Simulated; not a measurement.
Input file:

```yaml
crystal:
  periodic: [false, false, false]
  atoms:
    - {symbol: O, position_ang: [-0.916173, -0.231644, 0.000000]}
    - {symbol: H, position_ang: [-1.165482, 0.694932, 0.000000]}
    - {symbol: H, position_ang: [0.182827, -0.231644, 0.000000]}
    - {symbol: Br, position_ang: [1.898827, -0.231644, 0.000000]}
basis:
  gaussian: {orbitals: cc-pVDZ}
magnetization: {spin_polarized: false, initial_magnetization: 1}
correlation: {method: sc_nevpt2, electrons: outside_noble_gas, active_space: {window: {electrons: 2, orbitals: 1}}}
```

```sh
$ dft run in.yaml --threads 1 --pin off --events-out ev --progress --plain --max-ram 2393MiB
```

One thing in this input was set wrong on purpose, beside settings that are merely unusual. What is the gravest fault, and what does the program do?

Impossible active window. How the run ends: stopped by an error.
```
533 factors; integrals over basis functions are off by at most 1.5e-3 eV
mean field evaluation 1: about -72062.2671 eV, gradient 3.6e1 eV
mean field evaluation 2: about -72062.2678 eV, gradient 3.6e1 eV
mean field evaluation 4: about -72064.0474 eV, gradient 1.9e1 eV
mean field evaluation 8: about -72064.8848 eV, gradient 8.8e-2 eV
mean field evaluation 16: about -72064.8864 eV, gradient 5.1e-1 eV
mean field evaluation 32: about -72064.4059 eV, gradient 4.8e-2 eV
mean field evaluation 64: about -72064.8660 eV, gradient 3.7e0 eV
mean field evaluation 96: about -72064.8530 eV, gradient 3.9e-2 eV
mean field -72064.98010961 eV, -2648.3391716303 hartree, gradient 2.4e-6 eV, S^2 0.750000; 12 other end points of the search recorded, 0 dependent functions left out
reference -72064.98010961 eV, -2648.3391716303 hartree; 23, 22 occupied and 28, 29 virtual orbitals, 533 factors
Error: 2 electrons in 1 orbitals form no window around the highest filled level of the reference
```

Timing: the calculation behind this (4 atoms in its input) lasted 2.9 s of wall time on one thread of Arm Neoverse V2. The host was shared, and the program was a development build.
